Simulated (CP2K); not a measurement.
# CH3BCl (SMILES C[B]Cl) at U-revPBE-D3(BJ)/TZV2P-MOLOPT-PBE-GTH (core potential), part 2 of 2

CP2K 2026.2. Earlier steps stand in the parts before.

### Step 3. The singlet cation, same level

Input file molecule.inp:

```
&GLOBAL
 PROJECT_NAME molecule
 RUN_TYPE ENERGY
 PRINT_LEVEL MEDIUM
&END GLOBAL
&FORCE_EVAL
 METHOD QS
 &DFT
  BASIS_SET_FILE_NAME BASIS_MOLOPT_UZH
  POTENTIAL_FILE_NAME POTENTIAL_UZH
  CHARGE 1
  MULTIPLICITY 1
  &QS
   METHOD GPW
   EPS_DEFAULT 1.0E-10
  &END QS
  # plane-wave cutoff in Ry
  &MGRID
   CUTOFF 400
   REL_CUTOFF 50
   NGRIDS 4
  &END MGRID
  # isolated system
  &POISSON
   PERIODIC NONE
   POISSON_SOLVER MULTIPOLE
  &END POISSON
  &SCF
   SCF_GUESS ATOMIC
   EPS_SCF 1.0E-06
   MAX_SCF 150
   ADDED_MOS 10
   &DIAGONALIZATION
    ALGORITHM STANDARD
   &END DIAGONALIZATION
   &MIXING
    METHOD BROYDEN_MIXING
    ALPHA 0.3
    NBUFFER 8
   &END MIXING
  &END SCF
  # functional
  &XC
   &XC_FUNCTIONAL
    &PBE
     PARAMETRIZATION REVPBE
    &END PBE
   &END XC_FUNCTIONAL
   &VDW_POTENTIAL
    POTENTIAL_TYPE PAIR_POTENTIAL
    &PAIR_POTENTIAL
     TYPE DFTD3(BJ)
     PARAMETER_FILE_NAME dftd3.dat
     REFERENCE_FUNCTIONAL revPBE
     R_CUTOFF 15
    &END PAIR_POTENTIAL
   &END VDW_POTENTIAL
  &END XC
  &PRINT
   &MOMENTS
    PERIODIC F
    REFERENCE COM
    MAX_MOMENT 1
   &END MOMENTS
   &MO ON
    ENERGIES T
    OCCUPATION_NUMBERS T
    NDIGITS 6
    &EACH
     QS_SCF 0
    &END EACH
    ADD_LAST NUMERIC
   &END MO
   &HIRSHFELD OFF
   &END HIRSHFELD
  &END PRINT
 &END DFT
 # structure
 &SUBSYS
  # box in angstrom
  &CELL
   ABC [angstrom] 9.5 9.4 9.6
   PERIODIC NONE
  &END CELL
  &COORD
   C      4.262950     5.158650     4.488900
   B      4.748150     3.773950     4.969000
   Cl     6.020650     3.477750     6.099100
   H      3.479350     5.475150     5.192000
   H      5.047050     5.922250     4.511600
   H      3.800850     5.128850     3.500900
  &END COORD
  &KIND C
   BASIS_SET TZV2P-MOLOPT-PBE-GTH-q4
   POTENTIAL GTH-PBE-q4
  &END KIND
  &KIND B
   BASIS_SET TZV2P-MOLOPT-PBE-GTH-q3
   POTENTIAL GTH-PBE-q3
  &END KIND
  &KIND Cl
   BASIS_SET TZV2P-MOLOPT-PBE-GTH-q7
   POTENTIAL GTH-PBE-q7
  &END KIND
  &KIND H
   BASIS_SET TZV2P-MOLOPT-PBE-GTH-q1
   POTENTIAL GTH-PBE-q1
  &END KIND
 &END SUBSYS
&END FORCE_EVAL
```

The run is started by

```console
OMP_NUM_THREADS=1 cp2k.psmp -i molecule.inp -o molecule.out
```

The program printed:

```text
CP2K| version string:                                       CP2K version 2026.2
 CP2K| Input file name                                              molecule.inp

 GLOBAL| Basis set file name                                    BASIS_MOLOPT_UZH
 GLOBAL| Potential file name                                       POTENTIAL_UZH
 GLOBAL| Coordinate file name                                      __STD_INPUT__
 GLOBAL| Method name                                                        CP2K
 GLOBAL| Project name                                                   molecule
 GLOBAL| Run type                                                         ENERGY
 GLOBAL| FFT library                                                       FFTW3
 GLOBAL| Diagonalization library                                       ScaLAPACK
 GLOBAL| Global print level                                               MEDIUM
 GLOBAL| Total number of message passing processes                             1
 GLOBAL| Number of threads for this process                                    1
 GLOBAL| CPU model name           Intel(R) Xeon(R) Platinum 8223CL CPU @ 3.00GHz

 CELL| Volume [angstrom^3]:                                           857.280000
 CELL| Vector a [angstrom]:       9.500     0.000     0.000   |a| =     9.500000
 CELL| Vector b [angstrom]:       0.000     9.400     0.000   |b| =     9.400000
 CELL| Vector c [angstrom]:       0.000     0.000     9.600   |c| =     9.600000
 CELL| Angle (b,c), alpha [degree]:                                    90.000000
 CELL| Angle (a,c), beta  [degree]:                                    90.000000
 CELL| Angle (a,b), gamma [degree]:                                    90.000000
 CELL| Numerically orthorhombic:                                             YES
 CELL| Periodicity                                                          NONE

 GENERATE|  Preliminary Number of Bonds generated:                             0
 GENERATE|  Achieved consistency in connectivity generation.

 PW_GRID| Information for grid number                                          1
 PW_GRID| Cutoff [a.u.]                                                     34.5
 PW_GRID| spherical cutoff:                                                   NO
 PW_GRID|   Bounds   1              0      49                Points:          50
 PW_GRID|   Bounds   2              0      49                Points:          50
 PW_GRID|   Bounds   3              0      49                Points:          50
 PW_GRID| Volume element (a.u.^3)  0.4628E-01     Volume (a.u.^3)      5785.2123
 PW_GRID| Grid span                                                    HALFSPACE

 DFT| Spin restricted Kohn-Sham (RKS) calculation                            RKS
 DFT| Multiplicity                                                             1
 DFT| Number of spin states                                                    1
 DFT| Charge                                                                   1
 DFT| Self-interaction correction (SIC)                                       NO
 DFT| Cutoffs: density                                              1.000000E-10
 DFT|          gradient                                             1.000000E-10
 DFT|          tau                                                  1.000000E-10
 DFT|          cutoff_smoothing_range                               0.000000E+00
 DFT| XC density smoothing                                                  NONE
 DFT| XC derivatives                                                          PW

 FUNCTIONAL| PBE:

 vdW POTENTIAL|                                                   Pair Potential
 vdW POTENTIAL|          DFT-D3 (Version 3.1)
 vdW POTENTIAL|          Potential Form: S. Grimme et al, JCP 132: 154104 (2010)
 vdW POTENTIAL|          BJ Damping: S. Grimme et al, JCC 32: 1456 (2011)
 vdW POTENTIAL|          Cutoff Radius [Bohr]:                             28.35
 vdW POTENTIAL|          s6 Scaling Factor:                               1.0000
 vdW POTENTIAL|          a1 Damping Factor:                               0.5238
 vdW POTENTIAL|          s8 Scaling Factor:                               2.3550
 vdW POTENTIAL|          a2 Damping Factor:                               3.5016
 vdW POTENTIAL|          Cutoff for CN calculation:                   0.1000E-05

 QS| Method:                                                                 GPW
 QS| Density plane wave grid type                        NON-SPHERICAL FULLSPACE
 QS| Number of grid levels:                                                    4
 QS| Density cutoff [a.u.]:                                                200.0
 QS| Multi grid cutoff [a.u.]: 1) grid level                               200.0
 QS|                           2) grid level                                66.7
 QS|                           3) grid level                                22.2
 QS|                           4) grid level                                 7.4
 QS| Grid level progression factor:                                          3.0
 QS| Relative density cutoff [a.u.]:                                        25.0
 QS| Interaction thresholds: eps_pgf_orb:                                1.0E-05
 QS|                         eps_filter_matrix:                          0.0E+00
 QS|                         eps_core_charge:                            1.0E-12
 QS|                         eps_rho_gspace:                             1.0E-10
 QS|                         eps_rho_rspace:                             1.0E-10
 QS|                         eps_gvg_rspace:                             1.0E-05
 QS|                         eps_ppl:                                    1.0E-02
[... 160 lines left out ...]
  Step     Update method      Time    Convergence         Total energy    Change
[... 1 line left out ...]
  Decoupling Energy:                                               0.0950336283
[... 1 line left out ...]
  Decoupling Energy:                                               0.0934999833
[... 1 line left out ...]
  Decoupling Energy:                                               0.0918641933
[... 1 line left out ...]
  Decoupling Energy:                                               0.0908603138
[... 1 line left out ...]
  Decoupling Energy:                                               0.0904062791
[... 1 line left out ...]
  Decoupling Energy:                                               0.0902928167
[... 1 line left out ...]
  Decoupling Energy:                                               0.0900451886
[... 1 line left out ...]
  Decoupling Energy:                                               0.0900163353
[... 1 line left out ...]
  Decoupling Energy:                                               0.0899766439
[... 1 line left out ...]
  Decoupling Energy:                                               0.0899772054
[... 1 line left out ...]
  Decoupling Energy:                                               0.0899795478
[... 1 line left out ...]
  Decoupling Energy:                                               0.0899846691
[... 1 line left out ...]
  Decoupling Energy:                                               0.0899844277
[... 1 line left out ...]
  Decoupling Energy:                                               0.0899838415
[... 1 line left out ...]
  Decoupling Energy:                                               0.0899836668
[... 1 line left out ...]
  Decoupling Energy:                                               0.0899835047
[... 1 line left out ...]
  Decoupling Energy:                                               0.0899835018
[... 1 line left out ...]
  Decoupling Energy:                                               0.0899835308
[... 1 line left out ...]
  Decoupling Energy:                                               0.0899835352
[... 1 line left out ...]
  Decoupling Energy:                                               0.0899835315
[... 1 line left out ...]
  Decoupling Energy:                                               0.0899835246
[... 1 line left out ...]
  Decoupling Energy:                                               0.0899835233
[... 2 lines left out ...]
  *** SCF run converged in    22 steps ***

  Electronic density on regular grids:        -16.0000000000        0.0000000000
  Core density on regular grids:               16.9999999982       -0.0000000018
  Total charge density on r-space grids:        0.9999999982
  Total charge density g-space grids:           0.9999999982

  Overlap energy of the core charge distribution:               0.00000126818378
  Self energy of the core charge distribution:                -57.30670519272790
  Core Hamiltonian energy:                                     14.90520608557377
  Hartree energy:                                              23.87455143604748
  Exchange-correlation energy:                                 -6.46220980625562
  Dispersion energy:                                           -0.00936395036754

  Total energy:                                               -24.99852015954603

 MO| EIGENVALUES AND OCCUPATION NUMBERS
 MO|
 MO|  Index      Eigenvalue [a.u.]        Eigenvalue [eV]             Occupation
 MO|      1              -1.046867             -28.486689               2.000000
 MO|      2              -0.889027             -24.191646               2.000000
 MO|      3              -0.697660             -18.984290               2.000000
[... 14 lines of this table left out ...]
 MO|     18              -0.043803              -1.191942               0.000000
 MO| Sum:                                                              16.000000
 MO| E(Fermi):           -0.551291 a.u.        -15.001385 eV
 MO| Band gap:            0.142618 a.u.          3.880845 eV

 !-----------------------------------------------------------------------------!
                     Mulliken Population Analysis

 #  Atom  Element  Kind  Atomic population                           Net charge
       1     C        1          3.928352                              0.071648
       2     B        2          2.391203                              0.608797
       3     Cl       3          6.926375                              0.073625
       4     H        4          0.924221                              0.075779
       5     H        4          0.909340                              0.090660
       6     H        4          0.920508                              0.079492
 # Total charge                             16.000000                  1.000000

 !-----------------------------------------------------------------------------!

 ELECTRIC/MAGNETIC MOMENTS
  Reference Point [Bohr]             10.12425940      7.48242674     10.39452852
  Charges
    Electronic=    -16.00000000    Core=    17.00000000    Total=     1.00000000
  Dipoles are based on the traditional operator.
  Dipole moment [Debye]
    X= -0.2392155E+01 Y=  0.9178583E+00 Z= -0.1978714E+01  Total=      3.2373108

 ENERGY| Total FORCE_EVAL ( QS ) energy [hartree]            -24.998520159546032

 MEMORY| Estimated peak process memory [MiB]                                1373

 -------------------------------------------------------------------------------
 ----                             MULTIGRID INFO                            ----
 -------------------------------------------------------------------------------
 count for grid        1:          37433          cutoff [a.u.]          200.00
 count for grid        2:          35382          cutoff [a.u.]           66.67
 count for grid        3:          19264          cutoff [a.u.]           22.22
 count for grid        4:           6360          cutoff [a.u.]            7.41
 total gridlevel count  :          98439

 -------------------------------------------------------------------------------
 -                                                                             -
 -                                T I M I N G                                  -
 -                                                                             -
 -------------------------------------------------------------------------------
 SUBROUTINE                       CALLS  ASD         SELF TIME        TOTAL TIME
                                MAXIMUM       AVERAGE  MAXIMUM  AVERAGE  MAXIMUM
 CP2K                                 1  1.0    0.137    0.137   46.236   46.236
 qs_energies                          1  2.0    0.000    0.000   45.379   45.379
 scf_env_do_scf                       1  3.0    0.000    0.000   44.555   44.555
 scf_env_do_scf_inner_loop           22  4.0    0.002    0.002   44.555   44.555
 qs_ks_update_qs_env                 22  5.0    0.000    0.000   30.485   30.485
 rebuild_ks_matrix                   22  6.0    0.000    0.000   30.482   30.482
 qs_ks_build_kohn_sham_matrix        22  7.0    0.004    0.004   30.482   30.482
 qs_vxc_create                       22  8.0    0.002    0.002   22.735   22.735
 xc_vxc_pw_create                    22  9.0    0.360    0.360   22.733   22.733
 fft_wrap_pw1pw2                    401 10.1    0.008    0.008   21.221   21.221
 fft_wrap_pw1pw2_200                266 11.4    0.507    0.507   20.488   20.488
 xc_rho_set_and_dset_create          22 10.0    0.290    0.290   14.280   14.280
 fft3d_s                            402 12.1   12.059   12.059   12.090   12.090
 xc_pw_derive                       132 11.0    0.002    0.002   11.753   11.753
 gspace_mixing                       21  5.0    0.176    0.176    8.424    8.424
 -------------------------------------------------------------------------------

 -------------------------------------------------------------------------------
```

Wall time 47 s (1 thread of Intel Xeon Platinum 8223CL at 3.00GHz (Skylake/Cascade Lake), shared host); peak memory 1.3 GiB.

### Step 4. Outcome

What follows sums up all 2 parts.

At U-revPBE-D3(BJ)/TZV2P-MOLOPT-PBE-GTH (core potential):

```
                                          quantity          value
                      doublet CH3BCl: total energy   -25.29102 Eh
                     doublet CH3BCl: dipole moment         1.41 D
doublet CH3BCl: HOMO energy (highest over α and β)       -4.42 eV
 doublet CH3BCl: LUMO energy (lowest over α and β)       -2.25 eV
                 doublet CH3BCl: dispersion energy  -24.59 kJ/mol
                              doublet CH3BCl: ⟨S²⟩          0.753
                      singlet cation: total energy   -24.99852 Eh
                       singlet cation: HOMO energy      -15.00 eV
                       singlet cation: LUMO energy      -11.12 eV
                     singlet cation: HOMO–LUMO gap        3.88 eV
                 singlet cation: dispersion energy  -24.59 kJ/mol
vertical ionisation energy (to the singlet cation)       7.959 eV
```

**Reading.** Removing an electron at fixed nuclei costs 7.96 eV (768 kJ/mol).
